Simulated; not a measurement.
`C=CC(O)F` → `C/C(F)=C\O`  (isomerisation)

Calculated with an electronic-structure code (gas phase, PBE0-D4/def2-TZVP geometries, no zero-point term in ΔE). CBS: MP2 limit from def2 TZ/QZ plus the TZ coupled-cluster correction, frozen cores. Functionals use def2-TZVPP. B3LYP here is the variant with VWN-RPA as its local correlation; programs differ in this. Each species was taken in one conformer, which may not be the lowest.

Task: Is it downhill or uphill in electronic energy at CCSD(T)/CBS, and by how much? (Estimate.)

Result: The calculation gave: Uphill: ΔE = +25.0 kJ/mol.

Task: What do these levels give: PBE0-D4, ωB97X-V, r2SCAN, PBE0, B3LYP, MP2/def2-TZVPP, CCSD/def2-TZVPP, CCSD(T)/def2-TZVPP, HF/def2-QZVPP, MP2/def2-QZVPP, SCS-MP2/def2-QZVPP, MP2/CBS(def2)? (Best estimate.)

Result: the program gave: PBE0-D4 14.0, ωB97X-V 20.9, r2SCAN 15.1, PBE0 13.7, B3LYP 16.1, MP2/def2-TZVPP 25.5, CCSD/def2-TZVPP 27.2, CCSD(T)/def2-TZVPP 26.3, HF/def2-QZVPP 31.8, MP2/def2-QZVPP 24.5, SCS-MP2/def2-QZVPP 25.6, MP2/CBS(def2) 24.2 kJ/mol.

Largest T1 diagnostic among the species: 0.012.

From PBE to PBE0 (25 % exact exchange), in def2-TZVPP and without D4, ΔE moves by +4.8 kJ/mol. In def2-TZVPP, CCSD(T) changes the Hartree–Fock value by −6.1 kJ/mol (the triples alone add −0.9 kJ/mol) and MP2 changes it by −7.0 kJ/mol.

Wall times of runs on species here (10 atoms): PBE0-D4/def2-TZVPP single point (2 runs), 1.5 to 1.6 s each; wB97X-V/def2-TZVPP single point (2 runs), 4.3 to 4.7 s each; PBE0-D4/def2-TZVP relaxation (2 runs), 12 to 18 s each; CCSD(T)/def2-TZVPP single point (2 runs), 76 to 85 s each. They ran on 4 threads of Arm Neoverse V2. The hosts were shared with other jobs. The program was a development build.
